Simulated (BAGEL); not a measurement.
# C5H8 (methylenecyclobutane): levels of theory compared

Aim: a comparison of 3 runs (B3LYP/6-31G*, PBE0/6-31G*, RI-MP2/6-31G*) of C5H8 (methylenecyclobutane). 

The calculation is run with BAGEL 1.2.2.

1 further run of the same task is left out (set aside as unsound or not needed). Runs told in other sessions of the task aren't counted.

### 1 The system as given

The species is C5H8 (13 atoms), meant as a singlet with charge 0. SMILES: `C=C1CCC1`. Geometry: relaxed at PBE0-D4/def2-TZVP.

Bond lengths: C1–C2 1.321 Å, C2–C3 1.514 Å, C3–C4 1.549 Å, C2–C5 1.514 Å, C4–C5 1.549 Å, C1–H6 1.085 Å, C1–H7 1.085 Å, C3–H8 1.093 Å, C3–H9 1.093 Å, C4–H10 1.090 Å, C4–H11 1.090 Å, C5–H12 1.093 Å, C5–H13 1.093 Å. Some angles: C1–C2–C3 133.8°, C1–C2–C5 133.8°, C3–C2–C5 92.5°, C2–C3–C4 88.9°, C3–C4–C5 89.7°, C2–C5–C4 88.9°, C2–C1–H6 121.4°, C2–C1–H7 121.4°, C2–C3–H8 114.6°, C2–C3–H9 114.5°.

### 2 A single-point energy at B3LYP/6-31G(d) (density fitting with cc-pvqz-jkfit, spherical functions) (run 1)

Contents of job.json:

```json
{ "bagel" : [

{
  "title" : "molecule",
  "basis" : "6-31gs.json",
  "df_basis" : "cc-pvqz-jkfit",
  "angstrom" : "true",
  "geometry" : [
    { "atom" : "C", "xyz" : [   -0.841520,    1.779020,    0.365580 ] },
    { "atom" : "C", "xyz" : [   -0.285420,    0.604740,    0.124770 ] },
    { "atom" : "C", "xyz" : [   -0.469540,   -0.780140,    0.707000 ] },
    { "atom" : "C", "xyz" : [    0.614130,   -1.302160,   -0.269050 ] },
    { "atom" : "C", "xyz" : [    0.779370,    0.128440,   -0.839680 ] },
    { "atom" : "H", "xyz" : [   -1.608780,    1.896150,    1.123700 ] },
    { "atom" : "H", "xyz" : [   -0.550120,    2.666280,   -0.186690 ] },
    { "atom" : "H", "xyz" : [   -1.466020,   -1.205130,    0.563320 ] },
    { "atom" : "H", "xyz" : [   -0.216650,   -0.864270,    1.766830 ] },
    { "atom" : "H", "xyz" : [    0.256150,   -2.037260,   -0.989940 ] },
    { "atom" : "H", "xyz" : [    1.505020,   -1.701580,    0.215680 ] },
    { "atom" : "H", "xyz" : [    0.519240,    0.239150,   -1.895280 ] },
    { "atom" : "H", "xyz" : [    1.764130,    0.576740,   -0.686220 ] }
  ]
},
{ "title" : "ks", "xc_func" : "b3lyp", "charge" : 0 },
{ "title" : "print", "file" : "orbitals.molden", "orbitals" : "true" }

]}
```

The basis set 6-31G* is read from a file made from the Basis Set Exchange's data (not shown).

Run with:

```console
BAGEL_NUM_THREADS=1 BAGEL job.json > job.out
```

The program printed:

```text
* using 1 threads per process

  ===============================================================
  ===============================================================

  *** Geometry ***

  { "atom" : "C", "xyz" : [     -1.590242,      3.361861,      0.690846 ] },
  { "atom" : "C", "xyz" : [     -0.539366,      1.142793,      0.235781 ] },
  { "atom" : "C", "xyz" : [     -0.887302,     -1.474251,      1.336036 ] },
[... 9 lines of this table left out ...]
  { "atom" : "H", "xyz" : [      3.333723,      1.089881,     -1.296768 ] },

  Number of auxiliary basis functions:      938

  Since a DF basis is specified, we compute 2- and 3-index integrals:
    o Being stored without compression. Storage requirement is 0.055 GB

  Number of basis functions:       86
  Number of electrons      :       38

    * METHOD: MOLECULE                             1.18

  *** Kohn-Sham DFT ***

    * Removing 27238 points whose weight is below 1.00e-10
    * Grid points: 166540

  === Nuclear Repulsion ===
   167.8756465251

       - DIIS with orbital gradients will be used.

  === KS iteration (b3lyp / 6-31gs.json) ===
      0       -153.15652749          0.17534485           0.69
      1       -152.14446648          0.14929939           0.69
      2       -155.69117051          0.18394270           0.67
[... 16 lines of this table left out ...]
     19       -195.29070250          0.00000000           0.67
    * SCF iteration converged.

    * Permanent dipole moment:
           (   -0.086189,     0.182115,     0.037381) a.u.

    * METHOD: KS                                  14.60

    * METHOD: PRINT                                0.02

  ===============================================================
```

Run time: 16 s. Hardware: 1 thread of Arm Neoverse V1, shared host; peak memory 0.65 GiB.

### 3 A single-point energy at PBE0/6-31G(d) (density fitting with cc-pvqz-jkfit, spherical functions) (run 2)

Contents of calc.json:

```json
{ "bagel" : [

{
  "title" : "molecule",
  "basis" : "6-31gs.json",
  "df_basis" : "cc-pvqz-jkfit",
  "angstrom" : "true",
  "geometry" : [
    { "atom" : "C", "xyz" : [   -0.841520,    1.779020,    0.365580 ] },
    { "atom" : "C", "xyz" : [   -0.285420,    0.604740,    0.124770 ] },
    { "atom" : "C", "xyz" : [   -0.469540,   -0.780140,    0.707000 ] },
    { "atom" : "C", "xyz" : [    0.614130,   -1.302160,   -0.269050 ] },
    { "atom" : "C", "xyz" : [    0.779370,    0.128440,   -0.839680 ] },
    { "atom" : "H", "xyz" : [   -1.608780,    1.896150,    1.123700 ] },
    { "atom" : "H", "xyz" : [   -0.550120,    2.666280,   -0.186690 ] },
    { "atom" : "H", "xyz" : [   -1.466020,   -1.205130,    0.563320 ] },
    { "atom" : "H", "xyz" : [   -0.216650,   -0.864270,    1.766830 ] },
    { "atom" : "H", "xyz" : [    0.256150,   -2.037260,   -0.989940 ] },
    { "atom" : "H", "xyz" : [    1.505020,   -1.701580,    0.215680 ] },
    { "atom" : "H", "xyz" : [    0.519240,    0.239150,   -1.895280 ] },
    { "atom" : "H", "xyz" : [    1.764130,    0.576740,   -0.686220 ] }
  ]
},
{
  "title" : "ks",
  "xc_func" : "pbe0"
},
{
  "title" : "print",
  "file" : "orbitals.molden",
  "orbitals" : "true"
}

]}
```

The basis set 6-31G* is read from a file made from the Basis Set Exchange's data (not shown).

Run with:

```console
BAGEL_NUM_THREADS=1 BAGEL calc.json > calc.out
```

The program printed:

```text
* using 1 threads per process

  ===============================================================
  ===============================================================

  *** Geometry ***

  { "atom" : "C", "xyz" : [     -1.590242,      3.361861,      0.690846 ] },
  { "atom" : "C", "xyz" : [     -0.539366,      1.142793,      0.235781 ] },
  { "atom" : "C", "xyz" : [     -0.887302,     -1.474251,      1.336036 ] },
[... 9 lines of this table left out ...]
  { "atom" : "H", "xyz" : [      3.333723,      1.089881,     -1.296768 ] },

  Number of auxiliary basis functions:      938

  Since a DF basis is specified, we compute 2- and 3-index integrals:
    o Being stored without compression. Storage requirement is 0.055 GB

  Number of basis functions:       86
  Number of electrons      :       38

    * METHOD: MOLECULE                             1.18

  *** Kohn-Sham DFT ***

    * Removing 27238 points whose weight is below 1.00e-10
    * Grid points: 166540

  === Nuclear Repulsion ===
   167.8756465251

       - DIIS with orbital gradients will be used.

  === KS iteration (pbe0 / 6-31gs.json) ===
      0       -152.89227422          0.17490557           0.69
      1       -151.88619382          0.14752680           0.66
      2       -156.12656730          0.18176877           0.66
[... 16 lines of this table left out ...]
     19       -195.04910815          0.00000001           0.66
    * SCF iteration converged.

    * Permanent dipole moment:
           (   -0.086666,     0.183109,     0.037574) a.u.

    * METHOD: KS                                  14.50

    * METHOD: PRINT                                0.02

  ===============================================================
```

Run time: 16 s. Hardware: 1 thread of Arm Neoverse V1, shared host; peak memory 0.65 GiB.

### 4 The energy at RI-MP2/6-31G(d) (density fitting with cc-pvqz-jkfit, spherical functions) (run 3)

Contents of mp2.json:

```json
{ "bagel" : [

{
  "title" : "molecule",
  "basis" : "6-31gs.json",
  "df_basis" : "cc-pvqz-jkfit",
  "angstrom" : true,
  "geometry" : [
    { "atom" : "C", "xyz" : [      -0.841520,       1.779020,       0.365580 ] },
    { "atom" : "C", "xyz" : [      -0.285420,       0.604740,       0.124770 ] },
    { "atom" : "C", "xyz" : [      -0.469540,      -0.780140,       0.707000 ] },
    { "atom" : "C", "xyz" : [       0.614130,      -1.302160,      -0.269050 ] },
    { "atom" : "C", "xyz" : [       0.779370,       0.128440,      -0.839680 ] },
    { "atom" : "H", "xyz" : [      -1.608780,       1.896150,       1.123700 ] },
    { "atom" : "H", "xyz" : [      -0.550120,       2.666280,      -0.186690 ] },
    { "atom" : "H", "xyz" : [      -1.466020,      -1.205130,       0.563320 ] },
    { "atom" : "H", "xyz" : [      -0.216650,      -0.864270,       1.766830 ] },
    { "atom" : "H", "xyz" : [       0.256150,      -2.037260,      -0.989940 ] },
    { "atom" : "H", "xyz" : [       1.505020,      -1.701580,       0.215680 ] },
    { "atom" : "H", "xyz" : [       0.519240,       0.239150,      -1.895280 ] },
    { "atom" : "H", "xyz" : [       1.764130,       0.576740,      -0.686220 ] }
  ]
},

{ "title" : "hf" },

{ "title" : "mp2", "ncore" : 5 }

]}
```

The basis set 6-31G* is read from a file made from the Basis Set Exchange's data (not shown).

Run with:

```console
BAGEL_NUM_THREADS=1 BAGEL mp2.json > mp2.out
```

The program printed:

```text
* using 1 threads per process

  ===============================================================
  ===============================================================

  *** Geometry ***

  { "atom" : "C", "xyz" : [     -1.590242,      3.361861,      0.690846 ] },
  { "atom" : "C", "xyz" : [     -0.539366,      1.142793,      0.235781 ] },
  { "atom" : "C", "xyz" : [     -0.887302,     -1.474251,      1.336036 ] },
[... 9 lines of this table left out ...]
  { "atom" : "H", "xyz" : [      3.333723,      1.089881,     -1.296768 ] },

[... 23 lines left out ...]
    * SCF iteration converged.
[... 1 line left out ...]
    * Permanent dipole moment:
[... 2 lines left out ...]
    * METHOD: HF                                   2.93

  *** RHF ***

  === Nuclear Repulsion ===
   167.8756465251

      * DIIS with orbital gradients will be used.

  === RHF iteration (6-31gs.json) ===
      0       -193.94102539          0.00000000           0.19
    * SCF iteration converged.

    * Permanent dipole moment:
           (   -0.084723,     0.179066,     0.036785) a.u.

  === DF-MP2 calculation ===

    * freezing 5 orbitals
    * 3-index integral transformation done
    * assembly done

      MP2 correlation energy:   -0.6330109980      0.16

      MP2 total energy:       -194.5740363846

    * METHOD: MP2                                  0.59

  ===============================================================
```

Run time: 5.1 s. Hardware: 1 thread of Arm Neoverse V1, shared host; peak memory 0.2 GiB.

### 5 Overview of the runs

```tsv
run	level	frozen core orbitals	energy (Eh)	dipole moment (D)	HOMO energy (eV)	LUMO energy (eV)	wall time
1	B3LYP/6-31G* (density fitting with cc-pvqz-jkfit, spherical functions)	–	-195.290703	0.52	-6.47	0.54	16 s
2	PBE0/6-31G* (density fitting with cc-pvqz-jkfit, spherical functions)	–	-195.049108	0.52	-6.74	0.72	16 s
3	RI-MP2/6-31G* (density fitting with cc-pvqz-jkfit, spherical functions)	5	-194.574036	–	–	–	5.1 s
```

### 6 Summary of results

| quantity | value |
| --- | --- |
| run 3: total energy | -194.57404 Eh |
| run 3: correlation energy (5 core orbitals frozen) | -633.0 mEh |

In words: Totals of different functionals can't be ranked against each other. All runs together took 37 s, the longest 16 s.
